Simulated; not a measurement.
Job for the program: R-B2PLYP/def2-TZVPPD on C3H6 (SMILES C=CC). Files ending in .json are basis or fitting sets from the Basis Set Exchange.

Input:
```yaml
crystal:
  periodic: [false, false, false]
  atoms:
    - {symbol: C, position_ang: [1.16594704, 0.18775424, 4.52912918]}
    - {symbol: C, position_ang: [0.06787073, -0.55154092, 4.41981941]}
    - {symbol: C, position_ang: [-1.30512138, -0.02055991, 4.15989976]}
    - {symbol: H, position_ang: [1.13261357, 1.26805038, 4.44008294]}
    - {symbol: H, position_ang: [2.13406175, -0.25820053, 4.71755349]}
    - {symbol: H, position_ang: [0.15174604, -1.63080610, 4.51711498]}
    - {symbol: H, position_ang: [-1.98916019, -0.29577854, 4.96750440]}
    - {symbol: H, position_ang: [-1.30341924, 1.06617025, 4.06655403]}
    - {symbol: H, position_ang: [-1.71909113, -0.44486822, 3.24049656]}
basis:
  gaussian:
    orbitals: def2-TZVPPD.json
hamiltonian:
  xc: {name: B2PLYP}
magnetization: {spin_polarized: false}
correlation: {electrons: outside_noble_gas}
scf: {lower_state_search: off}
```

Q: Give the final energy of this run.

A: -117.8357 hartree.

Q: How many basis functions does it have, and what does it roughly cost on one machine?

A: 213 functions; about 5 core-seconds (a rough figure).
